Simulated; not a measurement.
# C4H2: the cost of one run

Computed with an electronic-structure code (the levels named in each step, unless a step's input says otherwise).

### 1 The system as given

Bond lengths: C1–C2 1.204 Å, C2–C3 1.360 Å, C3–C4 1.204 Å, C1–H5 1.048 Å, C4–H6 1.048 Å. Angles: C1–C2–C3 180.0°, C2–C1–H5 180.0°, C2–C3–C4 180.0°, C3–C4–H6 180.0°.

Coordinates:

```xyz
6

C     0.0000    0.0000   -1.8839
C     0.0000    0.0000   -0.6801
C     0.0000    0.0000    0.6801
C     0.0000    0.0000    1.8840
H     0.0000    0.0000   -2.9322
H     0.0000    0.0000    2.9322
```

### 2 A rough first relaxation, PBE-D4/def2-SVP

input.yaml reads:

```yaml
crystal:
  periodic: [false, false, false]
  atoms:
    - { symbol: C, position_ang: [0.0, 0.0, -1.88393] }
    - { symbol: C, position_ang: [0.0, 0.0, -0.68013] }
    - { symbol: C, position_ang: [0.0, 0.0, 0.68012] }
    - { symbol: C, position_ang: [0.0, 0.0, 1.88396] }
    - { symbol: H, position_ang: [0.0, 0.0, -2.93222] }
    - { symbol: H, position_ang: [0.0, 0.0, 2.93219] }
magnetization:
  spin_polarized: true
  initial_magnetization: 1
total_charge: 1
basis:
  gaussian: { orbitals: def2-SVP }
hamiltonian:
  xc: pbe
  dispersion: d4
relax:
  f_tol: 0.03
  max_steps: 200
```

Run with:

```
$ dft run input.yaml --threads 4 --pin off --max-ram 10240MiB --backend cpu --events-out ev --progress --plain --runs-dir out
```

**Question.** How long does this run take on 4 threads of AMD EPYC 9R45 (Zen 5), shared host, and how much memory does it need?

About 1.2 s, with a peak of 0.15 GiB.
